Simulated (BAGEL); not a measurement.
**RI-MP2/6-31G(d) (density fitting with cc-pvqz-jkfit, spherical functions) run of C4H11N (diethylamine)**

Aim: the energy change on altering one bond length of C4H11N (diethylamine) at RI-MP2/6-31G* (density fitting with cc-pvqz-jkfit, spherical functions), from 2 runs. 

Program for the calculation: BAGEL 1.2.2.

2 further runs of the same task are left out: 2 set aside as unsound or not needed.

**1. The system as given**

The species is C4H11N (16 atoms), meant as a singlet with charge 0. As SMILES, `CCNCC`. The shape is that of a PBE0-D4/def2-TZVP optimisation. This is one conformer, not always the lowest.

Bond lengths: C1–C2 1.524 Å, C2–N3 1.449 Å, N3–C4 1.448 Å, C4–C5 1.514 Å, C1–H6 1.093 Å, C1–H7 1.092 Å, C1–H8 1.094 Å, C2–H9 1.096 Å, C2–H10 1.095 Å, N3–H11 1.014 Å, C4–H12 1.096 Å, C4–H13 1.103 Å, C5–H14 1.092 Å, C5–H15 1.092 Å, C5–H16 1.094 Å. Some angles: C1–C2–N3 116.5°, C2–N3–C4 115.4°, N3–C4–C5 110.7°, C1–C2–H9 109.5°, C1–C2–H10 109.2°, N3–C2–H9 107.5°, N3–C2–H10 107.6°, C2–C1–H6 110.7°, C2–C1–H7 111.9°, C2–C1–H8 110.9°.

**2. A single-point energy at RI-MP2/6-31G(d) (density fitting with cc-pvqz-jkfit, spherical functions)**

Contents of mp2.json:

```json
{ "bagel" : [

{
  "title" : "molecule",
  "basis" : "6-31gs.json",
  "df_basis" : "cc-pvqz-jkfit",
  "angstrom" : "true",
  "geometry" : [
    { "atom" : "C", "xyz" : [   -1.712740,   -0.492820,   -1.206840 ] },
    { "atom" : "C", "xyz" : [   -0.604440,   -1.273510,   -0.509700 ] },
    { "atom" : "N", "xyz" : [    0.101250,   -0.585120,    0.552340 ] },
    { "atom" : "C", "xyz" : [    0.853390,    0.582430,    0.142670 ] },
    { "atom" : "C", "xyz" : [    1.608300,    1.172020,    1.315590 ] },
    { "atom" : "H", "xyz" : [   -2.204300,   -1.110860,   -1.962930 ] },
    { "atom" : "H", "xyz" : [   -1.330400,    0.399090,   -1.708010 ] },
    { "atom" : "H", "xyz" : [   -2.475540,   -0.174780,   -0.489710 ] },
    { "atom" : "H", "xyz" : [    0.140650,   -1.589020,   -1.248970 ] },
    { "atom" : "H", "xyz" : [   -1.021550,   -2.193680,   -0.088140 ] },
    { "atom" : "H", "xyz" : [   -0.543140,   -0.336010,    1.294140 ] },
    { "atom" : "H", "xyz" : [    1.562990,    0.261850,   -0.629140 ] },
    { "atom" : "H", "xyz" : [    0.231330,    1.368130,   -0.318190 ] },
    { "atom" : "H", "xyz" : [    2.272190,    0.426980,    1.758390 ] },
    { "atom" : "H", "xyz" : [    2.203880,    2.033190,    1.004770 ] },
    { "atom" : "H", "xyz" : [    0.918100,    1.512110,    2.093740 ] }
  ]
},
{
  "title" : "hf"
},
{
  "title" : "mp2",
  "ncore" : 5
}

]}
```

The basis set 6-31G* is read from a file made from the Basis Set Exchange's data (not shown).

Started as:

```console
$ BAGEL_NUM_THREADS=1 BAGEL mp2.json > mp2.out
```

The program printed:

```text
* using 1 threads per process

  ===============================================================
  ===============================================================

  *** Geometry ***

  { "atom" : "C", "xyz" : [     -3.236610,     -0.931295,     -2.280597 ] },
  { "atom" : "C", "xyz" : [     -1.142226,     -2.406585,     -0.963193 ] },
  { "atom" : "N", "xyz" : [      0.191335,     -1.105717,      1.043771 ] },
  { "atom" : "C", "xyz" : [      1.612673,      1.100633,      0.269607 ] },
  { "atom" : "C", "xyz" : [      3.039247,      2.214797,      2.486105 ] },
  { "atom" : "H", "xyz" : [     -4.165523,     -2.099221,     -3.709400 ] },
  { "atom" : "H", "xyz" : [     -2.514092,      0.754171,     -3.227671 ] },
  { "atom" : "H", "xyz" : [     -4.678093,     -0.330286,     -0.925418 ] },
  { "atom" : "H", "xyz" : [      0.265790,     -3.002813,     -2.360211 ] },
  { "atom" : "H", "xyz" : [     -1.930450,     -4.145454,     -0.166560 ] },
  { "atom" : "H", "xyz" : [     -1.026386,     -0.634967,      2.445570 ] },
  { "atom" : "H", "xyz" : [      2.953623,      0.494825,     -1.188902 ] },
  { "atom" : "H", "xyz" : [      0.437150,      2.585391,     -0.601292 ] },
  { "atom" : "H", "xyz" : [      4.293817,      0.806875,      3.322876 ] },
  { "atom" : "H", "xyz" : [      4.164730,      3.842172,      1.898740 ] },
  { "atom" : "H", "xyz" : [      1.734958,      2.857474,      3.956595 ] },

  Number of auxiliary basis functions:     1091

  Since a DF basis is specified, we compute 2- and 3-index integrals:
    o Being stored without compression. Storage requirement is 0.074 GB

  Number of basis functions:       92
  Number of electrons      :       42

    * METHOD: MOLECULE                             1.74

  *** RHF ***

  === Nuclear Repulsion ===
   191.2330948463

      * DIIS with orbital gradients will be used.

  === RHF iteration (6-31gs.json) ===
      0       -212.12382028          0.01660875           0.24
      1       -212.27649869          0.00710929           0.24
      2       -212.30731498          0.00192451           0.23
      3       -212.30970843          0.00034519           0.24
      4       -212.30979472          0.00007270           0.24
      5       -212.30980076          0.00001581           0.24
      6       -212.30980119          0.00000531           0.24
      7       -212.30980125          0.00000181           0.24
      8       -212.30980125          0.00000041           0.24
      9       -212.30980125          0.00000012           0.24
     10       -212.30980125          0.00000004           0.24
     11       -212.30980125          0.00000002           0.24
     12       -212.30980125          0.00000000           0.24
    * SCF iteration converged.

    * Permanent dipole moment:
           (    0.293182,    -0.256635,     0.122073) a.u.

    * METHOD: HF                                   3.59

  *** RHF ***

  === Nuclear Repulsion ===
   191.2330948463

      * DIIS with orbital gradients will be used.

  === RHF iteration (6-31gs.json) ===
      0       -212.30980125          0.00000000           0.24
    * SCF iteration converged.

    * Permanent dipole moment:
           (    0.293182,    -0.256634,     0.122073) a.u.

  === DF-MP2 calculation ===

    * freezing 5 orbitals
    * 3-index integral transformation done
    * assembly done

      MP2 correlation energy:   -0.6832114406      0.20

      MP2 total energy:       -212.9930126927

    * METHOD: MP2                                  0.72

  ===============================================================
```

Run time: 6.3 s. Hardware: 1 thread of Arm Neoverse V1, shared host; peak memory 0.25 GiB.

**3. The distorted shape, same level**

Contents of input.json:

```json
{ "bagel" : [

{
  "title" : "molecule",
  "basis" : "6-31gs.json",
  "df_basis" : "cc-pvqz-jkfit",
  "angstrom" : "true",
  "geometry" : [
    { "atom" : "C", "xyz" : [      -2.280395,      -0.236367,      -0.589420 ] },
    { "atom" : "C", "xyz" : [      -1.172095,      -1.017057,       0.107720 ] },
    { "atom" : "N", "xyz" : [      -0.466405,      -0.328667,       1.169760 ] },
    { "atom" : "C", "xyz" : [       0.285735,       0.838883,       0.760090 ] },
    { "atom" : "C", "xyz" : [       1.040645,       1.428473,       1.933010 ] },
    { "atom" : "H", "xyz" : [      -2.771955,      -0.854407,      -1.345510 ] },
    { "atom" : "H", "xyz" : [      -1.898055,       0.655543,      -1.090590 ] },
    { "atom" : "H", "xyz" : [      -3.043195,       0.081673,       0.127710 ] },
    { "atom" : "H", "xyz" : [      -0.427005,      -1.332567,      -0.631550 ] },
    { "atom" : "H", "xyz" : [      -1.589205,      -1.937227,       0.529280 ] },
    { "atom" : "H", "xyz" : [      -1.110795,      -0.079557,       1.911560 ] },
    { "atom" : "H", "xyz" : [       1.562990,       0.261850,      -0.629140 ] },
    { "atom" : "H", "xyz" : [      -0.336325,       1.624583,       0.299230 ] },
    { "atom" : "H", "xyz" : [       1.704535,       0.683433,       2.375810 ] },
    { "atom" : "H", "xyz" : [       1.636225,       2.289643,       1.622190 ] },
    { "atom" : "H", "xyz" : [       0.350445,       1.768563,       2.711160 ] }
  ]
},

{
  "title" : "hf"
},

{
  "title" : "mp2",
  "ncore" : 5
}

]}
```

The basis set 6-31G* is read from a file made from the Basis Set Exchange's data (not shown).

Started as:

```console
$ BAGEL_NUM_THREADS=1 BAGEL input.json > input.out
```

The program printed:

```text
* using 1 threads per process

  ===============================================================
  ===============================================================

  *** Geometry ***

  { "atom" : "C", "xyz" : [     -4.309322,     -0.446669,     -1.113842 ] },
  { "atom" : "C", "xyz" : [     -2.214939,     -1.921959,      0.203561 ] },
  { "atom" : "N", "xyz" : [     -0.881378,     -0.621091,      2.210526 ] },
  { "atom" : "C", "xyz" : [      0.539961,      1.585259,      1.436362 ] },
  { "atom" : "C", "xyz" : [      1.966534,      2.699423,      3.652859 ] },
  { "atom" : "H", "xyz" : [     -5.238236,     -1.614595,     -2.542645 ] },
  { "atom" : "H", "xyz" : [     -3.586804,      1.238797,     -2.060916 ] },
  { "atom" : "H", "xyz" : [     -5.750805,      0.154340,      0.241337 ] },
  { "atom" : "H", "xyz" : [     -0.806923,     -2.518187,     -1.193457 ] },
  { "atom" : "H", "xyz" : [     -3.003162,     -3.660828,      1.000194 ] },
  { "atom" : "H", "xyz" : [     -2.099098,     -0.150341,      3.612325 ] },
  { "atom" : "H", "xyz" : [      2.953623,      0.494825,     -1.188902 ] },
  { "atom" : "H", "xyz" : [     -0.635562,      3.070017,      0.565463 ] },
  { "atom" : "H", "xyz" : [      3.221104,      1.291501,      4.489630 ] },
  { "atom" : "H", "xyz" : [      3.092017,      4.326798,      3.065495 ] },
  { "atom" : "H", "xyz" : [      0.662245,      3.342100,      5.123350 ] },

  Number of auxiliary basis functions:     1091

  Since a DF basis is specified, we compute 2- and 3-index integrals:
    o Being stored without compression. Storage requirement is 0.074 GB

  Number of basis functions:       92
  Number of electrons      :       42

    * METHOD: MOLECULE                             1.73

  *** RHF ***

  === Nuclear Repulsion ===
   188.5173939155

      * DIIS with orbital gradients will be used.

  === RHF iteration (6-31gs.json) ===
      0       -211.97954433          0.01646236           0.24
      1       -212.13266153          0.00755751           0.24
      2       -212.16814674          0.00208297           0.24
      3       -212.17127583          0.00043515           0.24
      4       -212.17143562          0.00011753           0.24
      5       -212.17145739          0.00003758           0.24
      6       -212.17145946          0.00001521           0.24
      7       -212.17145980          0.00000469           0.24
      8       -212.17145984          0.00000136           0.24
      9       -212.17145984          0.00000056           0.24
     10       -212.17145984          0.00000024           0.24
     11       -212.17145984          0.00000008           0.24
     12       -212.17145984          0.00000003           0.24
     13       -212.17145984          0.00000001           0.24
     14       -212.17145984          0.00000000           0.24
    * SCF iteration converged.

    * Permanent dipole moment:
           (    0.759228,    -0.421312,    -0.411420) a.u.

    * METHOD: HF                                   4.10

  *** RHF ***

  === Nuclear Repulsion ===
   188.5173939155

      * DIIS with orbital gradients will be used.

  === RHF iteration (6-31gs.json) ===
      0       -212.17145984          0.00000000           0.24
    * SCF iteration converged.

    * Permanent dipole moment:
           (    0.759228,    -0.421312,    -0.411420) a.u.

  === DF-MP2 calculation ===

    * freezing 5 orbitals
    * 3-index integral transformation done
    * assembly done

      MP2 correlation energy:   -0.6979086703      0.21

      MP2 total energy:       -212.8693685108

    * METHOD: MP2                                  0.73

  ===============================================================
```

It took 6.9 s on 1 thread of Arm Neoverse V1, shared host; peak memory 0.25 GiB.

**4. Summary of results**

At RI-MP2/6-31G* (density fitting with cc-pvqz-jkfit, spherical functions), 5 core orbitals frozen:

```
                                                          quantity          value
                                         first shape: total energy  -212.99301 Eh
          first shape: correlation energy (5 core orbitals frozen)     -683.2 mEh
                                     distorted shape: total energy  -212.86937 Eh
      distorted shape: correlation energy (5 core orbitals frozen)     -697.9 mEh
energy change with the C4–H12 bond stretched from 1.096 to 1.973 Å       3.365 eV
```

One bond (distorted shape) is far stretched, which a spin-restricted single reference describes badly; perturbation theory on it can break down and give far too much correlation. With the C4–H12 bond stretched from 1.096 to 1.973 Å the energy rises by 3.36 eV (78 kcal/mol). The first shape isn't relaxed at this level, so the change isn't measured from a minimum. A restricted reference can't describe the breaking bond well at this length.
